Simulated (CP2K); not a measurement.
# H2S (hydrogen sulfide): a chain of runs, part 3 of 3

CP2K 2026.2. The steps go on from the part before.

## (5) The triplet: a structure relaxation at UPBE-D3(0)/SZV-MOLOPT-GTH (core potential, ngrids 5) (run 4)

Input file molecule.xyz:

```xyz
3

S      4.272153     3.641683     3.864300
H      3.904760     4.893213     3.796445
H      3.219956     3.194189     3.232853
```

Input file mol.inp:

```
&FORCE_EVAL
    METHOD QUICKSTEP
    &DFT
        BASIS_SET_FILE_NAME BASIS_MOLOPT
        POTENTIAL_FILE_NAME GTH_POTENTIALS
        MULTIPLICITY 3
        UNRESTRICTED_KOHN_SHAM T
        &QS
            METHOD GAPW
            EPS_DEFAULT 1.0E-10
        &END QS
        &MGRID
            CUTOFF 270
            REL_CUTOFF 40
            NGRIDS 5
        &END MGRID
        &POISSON
            PERIODIC NONE
            POISSON_SOLVER MULTIPOLE
        &END POISSON
        &SCF
            SCF_GUESS ATOMIC
            EPS_SCF 5.0E-07
            MAX_SCF 40
            &OT
                MINIMIZER CG
                PRECONDITIONER FULL_SINGLE_INVERSE
                LINESEARCH 3PNT
            &END OT
            &OUTER_SCF
                EPS_SCF 5.0E-07
                MAX_SCF 10
            &END OUTER_SCF
        &END SCF
        &XC
            &XC_FUNCTIONAL PBE
            &END XC_FUNCTIONAL
            &VDW_POTENTIAL
                POTENTIAL_TYPE PAIR_POTENTIAL
                &PAIR_POTENTIAL
                    TYPE DFTD3
                    PARAMETER_FILE_NAME dftd3.dat
                    REFERENCE_FUNCTIONAL PBE
                    R_CUTOFF 15
                &END PAIR_POTENTIAL
            &END VDW_POTENTIAL
        &END XC
        &PRINT
            &MOMENTS
                PERIODIC F
                REFERENCE COM
                MAX_MOMENT 1
            &END MOMENTS
            &MULLIKEN OFF
            &END MULLIKEN
            &HIRSHFELD OFF
            &END HIRSHFELD
        &END PRINT
    &END DFT
    &SUBSYS
        &CELL
            ABC 7.5 8.1 7
            PERIODIC NONE
        &END CELL
        &TOPOLOGY
            COORD_FILE_NAME molecule.xyz
            COORD_FILE_FORMAT XYZ
            &CENTER_COORDINATES
            &END CENTER_COORDINATES
        &END TOPOLOGY
        &KIND S
            BASIS_SET SZV-MOLOPT-GTH-q6
            POTENTIAL GTH-PBE-q6
        &END KIND
        &KIND H
            BASIS_SET SZV-MOLOPT-GTH-q1
            POTENTIAL GTH-PBE-q1
        &END KIND
    &END SUBSYS
&END FORCE_EVAL

&MOTION
    &GEO_OPT
        OPTIMIZER LBFGS
        MAX_ITER 60
        MAX_FORCE 4.5E-04
        RMS_FORCE 3.0E-04
    &END GEO_OPT
    &PRINT
        &TRAJECTORY
            &EACH
                GEO_OPT 1
            &END EACH
        &END TRAJECTORY
        &FORCES ON
            &EACH
                GEO_OPT 1
            &END EACH
        &END FORCES
        &RESTART OFF
        &END RESTART
        &RESTART_HISTORY OFF
        &END RESTART_HISTORY
    &END PRINT
&END MOTION

&GLOBAL
    PROJECT mol
    RUN_TYPE GEO_OPT
    PRINT_LEVEL LOW
&END GLOBAL
```

On the command line:

```bash
$ OMP_NUM_THREADS=2 cp2k.psmp -i mol.inp > mol.out 2>&1
```

The program printed:

```text
CP2K| version string:                                       CP2K version 2026.2
 CP2K| Input file name                                                   mol.inp

 GLOBAL| Basis set file name                                        BASIS_MOLOPT
 GLOBAL| Potential file name                                      GTH_POTENTIALS
 GLOBAL| Coordinate file name                                       molecule.xyz
 GLOBAL| Method name                                                        CP2K
 GLOBAL| Project name                                                        mol
 GLOBAL| Run type                                                        GEO_OPT
 GLOBAL| FFT library                                                       FFTW3
 GLOBAL| Diagonalization library                                       ScaLAPACK
 GLOBAL| Global print level                                                  LOW
 GLOBAL| Total number of message passing processes                             1
 GLOBAL| Number of threads for this process                                    2
 GLOBAL| CPU model name                                                  UNKNOWN

 GENERATE|  Preliminary Number of Bonds generated:                             0
 GENERATE|  Achieved consistency in connectivity generation.

 TOTAL NUMBERS AND MAXIMUM NUMBERS

  Total number of            - Atomic kinds:                                   2
                             - Atoms:                                          3
                             - Shell sets:                                     3
                             - Shells:                                         4
                             - Primitive Cartesian functions:                 20
                             - Cartesian basis functions:                      6
                             - Spherical basis functions:                      6

  Maximum angular momentum of- Orbital basis functions:                        1
                             - Local part of the GTH pseudopotential:          2
                             - Non-local part of the GTH pseudopotential:      2

 SCF PARAMETERS         Density guess:                                    ATOMIC
                        --------------------------------------------------------
                        max_scf:                                              40
                        max_scf_history:                                       0
                        max_diis:                                              4
                        --------------------------------------------------------
                        eps_scf:                                        5.00E-07
                        eps_scf_history:                                0.00E+00
                        eps_diis:                                       0.00E+00
                        eps_eigval:                                     1.00E-05
                        --------------------------------------------------------
                        level_shift [a.u.]:                             0.000000
                        --------------------------------------------------------
                        Outer loop SCF in use
                        No variables optimised in outer loop
                        eps_scf                                         5.00E-07
                        max_scf                                               10
                        No outer loop optimization
                        step_size                                       5.00E-01

 *******************************************************************************
 ***                     STARTING GEOMETRY OPTIMIZATION                      ***
 ***                                 L-BFGS                                  ***
 *******************************************************************************

 L-BFGS| RUNNING THE L-BFGS-B CODE
 L-BFGS| Machine precision = 2.220D-16

 L-BFGS| N =            9    M =            5
 L-BFGS| This problem is unconstrained.

 L-BFGS| At X0         0 variables are exactly at the bounds

 --------------------------
 OPTIMIZATION STEP:      1
 --------------------------

 Extrapolation method: initial_guess

 Spin 1

 Number of electrons:                                                          5
 Number of occupied orbitals:                                                  5
 Number of molecular orbitals:                                                 5

 Spin 2

 Number of electrons:                                                          3
 Number of occupied orbitals:                                                  3
 Number of molecular orbitals:                                                 3

 Number of orbital functions:                                                  6
 Number of independent orbital functions:                                      6

 SCF WAVEFUNCTION OPTIMIZATION

  ----------------------------------- OT ---------------------------------------
  Minimizer      : CG                  : conjugate gradient
  Preconditioner : FULL_SINGLE_INVERSE : inversion of
                                         H + eS - 2*(Sc)(c^T*H*c+const)(Sc)^T
  Precond_solver : DEFAULT
  Line search    : 3PNT                : 3 energies
  stepsize       :    0.08000000                  energy_gap     :    0.08000000
  eps_taylor     :   0.10000E-15                  max_taylor     :             4
  ----------------------------------- OT ---------------------------------------

[... 22 lines left out ...]
  Decoupling Energy:                                               0.0002235401
[... 43 lines left out ...]
  Decoupling Energy:                                               0.0000181817
[... 43 lines left out ...]
  Decoupling Energy:                                               0.0000197618
[... 43 lines left out ...]
  Decoupling Energy:                                               0.0000197389
[... 92 lines left out ...]
  Decoupling Energy:                                               0.0000020583
[... 43 lines left out ...]
  Decoupling Energy:                                               0.0000011391
[... 53 lines left out ...]
  Total energy:                                               -10.86852716724594
[... 94 lines left out ...]
  Decoupling Energy:                                               0.0000149753
[... 43 lines left out ...]
  Decoupling Energy:                                               0.0000002859
[... 52 lines left out ...]
  outer SCF loop converged in   1 iterations or   43 steps
[... 95 lines left out ...]
  Decoupling Energy:                                               0.0000023562
[... 43 lines left out ...]
  Decoupling Energy:                                               0.0000018952
[... 90 lines left out ...]
  Decoupling Energy:                                               0.0000005516
[... 43 lines left out ...]
  Decoupling Energy:                                               0.0000003711
[... 70 lines left out ...]
 OPT| Convergence limit for maximum gradient                        0.0004500000
[... 77 lines left out ...]
  Decoupling Energy:                                               0.0000007756
[... 52 lines left out ...]
  Hartree energy:                                              11.00142530746959
[... 95 lines left out ...]
  Decoupling Energy:                                               0.0000184555
[... 43 lines left out ...]
  Decoupling Energy:                                               0.0000269592
[... 50 lines left out ...]
  Dispersion energy:                                           -0.00001994691565
[... 47 lines left out ...]
  Decoupling Energy:                                               0.0000046516
[... 43 lines left out ...]
  Decoupling Energy:                                               0.0000046643
[... 43 lines left out ...]
  Decoupling Energy:                                               0.0000051050
[... 52 lines left out ...]
  Dispersion energy:                                           -0.00044340755228
[... 56 lines left out ...]
  Decoupling Energy:                                               0.0000055661
[... 43 lines left out ...]
  Decoupling Energy:                                               0.0000055653
[... 43 lines left out ...]
  Decoupling Energy:                                               0.0000055651
[... 43 lines left out ...]
  Decoupling Energy:                                               0.0000055971
[... 43 lines left out ...]
  Decoupling Energy:                                               0.0000056433
[... 65 lines left out ...]
  Decoupling Energy:                                               0.0000056606
[... 43 lines left out ...]
  Decoupling Energy:                                               0.0000056673
[... 43 lines left out ...]
  Decoupling Energy:                                               0.0000056687
[... 43 lines left out ...]
  Decoupling Energy:                                               0.0000056730
[... 43 lines left out ...]
  Decoupling Energy:                                               0.0000056760
[... 43 lines left out ...]
  Decoupling Energy:                                               0.0000056814
[... 66 lines left out ...]
  *** SCF run converged in     4 steps ***
[... 103 lines left out ...]
  Decoupling Energy:                                               0.0000310046
[... 43 lines left out ...]
  Decoupling Energy:                                               0.0000242547
[... 43 lines left out ...]
  Decoupling Energy:                                               0.0000108909
[... 43 lines left out ...]
  Decoupling Energy:                                               0.0000105209
[... 43 lines left out ...]
  Decoupling Energy:                                               0.0000104693
[... 43 lines left out ...]
  Decoupling Energy:                                               0.0000100804
[... 1 line left out ...]
  Decoupling Energy:                                               0.0000100801
     - OT LS       0.32E+00    0.3                      -11.0590809863
  Decoupling Energy:                                               0.0000100800
     - OT LS       0.50E+00    0.3                      -11.0590809863
  Decoupling Energy:                                               0.0000100797
    39 OT CG       0.40E+00    0.5     0.00000971       -11.0590809864 -4.40E-10
  Decoupling Energy:                                               0.0000100810
     - OT LS       0.56E+00    0.3                      -11.0590809878
  Decoupling Energy:                                               0.0000100815
     - OT LS       0.98E+00    0.3                      -11.0590809882
  Decoupling Energy:                                               0.0000100829
    40 OT CG       0.79E+00    0.5     0.00001876       -11.0590809886 -2.23E-09

  Leaving inner SCF loop after reaching    40 steps.

  Electronic density on regular grids:         -7.9667242696        0.0332757304
  Core density on regular grids:                5.9999999994       -2.0000000006
  Hard and soft densities (Lebedev):           -5.6154510827       -5.5821752812
  Total Rho_soft + Rho1_hard - Rho1_soft       -8.0000000711
  Total charge density (r-space):              -2.0000000718
  Total Rho_soft + Rho0_soft (g-space):        -0.0000017470

  Overlap energy of the core charge distribution:               0.00000345883202
  Self energy of the core charge distribution:                -27.00050149835691
  Core Hamiltonian energy:                                      7.97158720883333
  Hartree energy:                                              10.93134749162384
  Exchange-correlation energy:                                 -3.22533662230467
  Dispersion energy:                                           -0.00043121613239

  GAPW| Exc from hard and soft atomic rho1:                    -0.02679220709328
  GAPW| local Eh = 1 center integrals:                          0.29104239597971

  Total energy:                                               -11.05908098861834

  outer SCF iter =    1 RMS gradient =   0.19E-04 energy =        -11.0590809886

  ----------------------------------- OT ---------------------------------------
  Minimizer      : CG                  : conjugate gradient
  Preconditioner : FULL_SINGLE_INVERSE : inversion of
                                         H + eS - 2*(Sc)(c^T*H*c+const)(Sc)^T
  Precond_solver : DEFAULT
  Line search    : 3PNT                : 3 energies
  stepsize       :    0.08000000                  energy_gap     :    0.08000000
  eps_taylor     :   0.10000E-15                  max_taylor     :             4
  ----------------------------------- OT ---------------------------------------

  Step     Update method      Time    Convergence         Total energy    Change
  ------------------------------------------------------------------------------
  Decoupling Energy:                                               0.0000100650
     1 OT CG       0.64E-01    0.9     0.00002336       -11.0590809967 -8.09E-09
  Decoupling Energy:                                               0.0000100655
     - OT LS       0.90E-01    0.3                      -11.0590809981
  Decoupling Energy:                                               0.0000100657
     - OT LS       0.20E+00    0.3                      -11.0590809985
  Decoupling Energy:                                               0.0000100666
     2 OT CG       0.16E+00    0.5     0.00001918       -11.0590809994 -2.64E-09
  Decoupling Energy:                                               0.0000100683
     - OT LS       0.23E+00    0.3                      -11.0590810013
  Decoupling Energy:                                               0.0000100690
     - OT LS       0.26E+00    0.3                      -11.0590810016
  Decoupling Energy:                                               0.0000100694
     3 OT CG       0.21E+00    0.5     0.00001282       -11.0590810017 -2.30E-09
  Decoupling Energy:                                               0.0000100630
     - OT LS       0.29E+00    0.3                      -11.0590810023
  Decoupling Energy:                                               0.0000100605
     - OT LS       0.18E+00    0.3                      -11.0590810021
  Decoupling Energy:                                               0.0000100640
     4 OT CG       0.14E+00    0.5     0.00000341       -11.0590810024 -7.00E-10
  Decoupling Energy:                                               0.0000100640
     - OT LS       0.20E+00    0.3                      -11.0590810024
  Decoupling Energy:                                               0.0000100641
     - OT LS       0.80E+00    0.3                      -11.0590810025
  Decoupling Energy:                                               0.0000100644
     5 OT CG       0.64E+00    0.5     0.00000351       -11.0590810027 -2.96E-10
  Decoupling Energy:                                               0.0000100644
     - OT LS       0.89E+00    0.3                      -11.0590810030
  Decoupling Energy:                                               0.0000100644
     - OT LS       0.20E+01    0.3                      -11.0590810032
  Decoupling Energy:                                               0.0000100645
     6 OT CG       0.16E+01    0.5     0.00001468       -11.0590810034 -7.11E-10
```

Run time: 27 min. Hardware: 2 threads of Arm Neoverse N1, shared host.

The run was cut off at its time limit.

## (6) Results

The summary covers parts 1 to 3.

| quantity | value |
| --- | --- |
| run 1, PBE-D3(0)/SZV-MOLOPT-GTH: total energy at the end | -11.17775 Eh |
| run 1, PBE-D3(0)/SZV-MOLOPT-GTH: dipole moment | 1.73 D |
| run 1, PBE-D3(0)/SZV-MOLOPT-GTH: dispersion energy | -0.06 kJ/mol |
| triplet, run 2: total energy | -10.80705 Eh |
| triplet, run 2: dipole moment | 0.74 D |
| triplet, run 2: dispersion energy | -0.06 kJ/mol |
| triplet, run 2: ⟨S²⟩ | 2.002 |
| triplet, run 2: largest force on an atom | 15.835 eV/Å |
| triplet, run 3 | no result (not converged) |
| triplet, run 4 | no result (timeout) |

In words: The optimisation (run 1, PBE-D3(0)/SZV-MOLOPT-GTH) took 5 steps and changed the energy by -0.045 eV. 2 of the 4 runs did not end normally.
